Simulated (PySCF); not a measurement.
Gas-phase reaction: 2 t-C₂H₂Cl₂ + C₄H₈ (1-butene) = 4 C₂H₃Cl

Computed with PySCF and rigid-rotor harmonic-oscillator thermochemistry at 1 bar. S°(298 K) at PBE0/def2-TZVP differs from the NASA 1993 table for C₄H₈ (1-butene) (-15 J/mol/K); whether the harmonic model or the table's entry is off was not settled. † marks an energy on the PBE0/def2-TZVP geometry and frequencies; other levels use their own. MP2 freezes the core. 6-31G* has spherical d functions here. All species are closed-shell singlets. B3LYP is the form with VWN-RPA correlation. MP2 isn't extrapolated to the basis-set limit; its ΔH°(298 K) is 107.9 kJ in def2-SVP and 95.2 kJ in def2-TZVPP. The harmonic model lacks anharmonicity and excited electronic states, which grow with temperature; levels with a mode under 35 cm⁻¹ are left out. Internal rotation in C₄H₈ (1-butene) is treated as a harmonic vibration of one conformer, which makes the entropy rough.

| level | ΔE electronic, kJ | ΔH°(298 K), kJ | ΔS°(298 K), J/K | ΔG°(800 K), kJ |
|---|---|---|---|---|
| B3LYP/6-31G* | 94 | 82 | 181 | -62 |
| BLYP/def2-TZVP† | 58 | 46 | 181 | -98 |
| M06-2X/def2-TZVP† | 99 | 87 | 181 | -56 |
| MP2/def2-TZVPP† | 107 | 95 | 181 | -48 |
| PBE/def2-SVP | 112 | 100 | 181 | -44 |
| PBE/def2-TZVP† | 95 | 83 | 181 | -60 |
| PBE0/def2-SVP† | 122 | 109 | 181 | -34 |
| PBE0/def2-TZVP | 106 | 94 | 181 | -49 |
| r2SCAN/def2-TZVP† | 100 | 88 | 181 | -56 |
| LDA/def2-TZVP† | 143 | 131 | 181 | -13 |
ΔH° is lowest at BLYP/def2-TZVP† and highest at LDA/def2-TZVP†. No reference value is set beside these.
